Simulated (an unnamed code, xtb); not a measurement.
## Ranking isomers of C4H5ClO

11 gas-phase structures of C4H5ClO, from a drawn sample of its isomers (lower ones may exist). Each was relaxed with GFN2-xTB; where two conformers were screened, the lower at r2SCAN-D4/def2-SVP is listed:

A. `O=C1CC(Cl)C1`, a singlet
B. `Cl[C@@H]1C=COC1`, a singlet
C. `ClC1=CCOC1`, a singlet
D. `CC1=C(Cl)OC1`, a singlet
E. `ClC1=CCCO1`, a singlet
F. `O=C/C=C\CCl`, a singlet
G. `C=C(Cl)C(C)=O`, a singlet
H. `Cl/C=C/[C@@H]1CO1`, a singlet
I. `C[C@@H]1OC=C1Cl`, a singlet
J. `O=C=CCCCl`, a singlet
K. `CC(=O)/C=C\Cl`, a singlet

Question: Make a reasoned guess at their ranking by r2SCAN-D4/def2-SVP single-point energy.

Answer: Calculated order at r2SCAN-D4/def2-SVP: G (0.0), K (1.6), A (3.6), B (4.9), J (5.2), E (7.0), F (8.2), C (11.0), D (28.6), I (29.8), H (30.8) kcal/mol. Less than 1 kcal/mol parts B and J, so the order within that pair means little.

Energies above the lowest of each column, in kcal/mol; the last columns are at B3LYP-D3(BJ)/def2-SVP geometries and were run for some of them only (a dash: not run or not comparable):

```
structure  GFN2-xTB  HF/STO-3G  r2SCAN-D4/def2-SVP  B3LYP-D3(BJ)/def2-SVP  CCSD(T)/def2-SVP + ΔMP2/def2-TZVPP
        G      13.8       27.9                 0.0                    0.0                                 0.0
        K      15.8       31.9                 1.6                    1.3                                 1.6
        A       5.0        5.0                 3.6                    5.2                                 4.0
        B       1.9        0.0                 4.9                    6.3                                 4.1
        J      15.0       30.7                 5.2                    5.5                                 5.7
        E       0.0        1.0                 7.0                    9.0                                   –
        F      24.2       33.8                 8.2                      –                                   –
        C       5.5        6.0                11.0                      –                                   –
        D      21.1       30.8                28.6                      –                                   –
        I      23.2       32.4                29.8                      –                                   –
        H      24.9       42.6                30.8                      –                                   –
```

CCSD(T)/def2-SVP + ΔMP2/def2-TZVPP puts G lowest of those it was run on; GFN2-xTB picks E, HF/STO-3G picks B. Flexible structures stand in one conformer each, not always the lowest. Frequencies (GFN2-xTB) were run for A, B, G, J, K alone. The ΔMP2 step shifts differences by up to 4.2 kcal/mol, which makes them less sure. ΔMP2 is the change of the MP2 energy from the smaller to the larger basis.

Over these structures GFN2-xTB departs from r2SCAN-D4/def2-SVP by 8.5 kcal/mol on average once a common shift is removed. The r2SCAN-D4/def2-SVP energy: about 1.8 s on a shared host (unnamed code).

Hardware for the timed runs behind this: 2 threads of Arm Neoverse V2. The machines were shared, and the unnamed code was a development build.
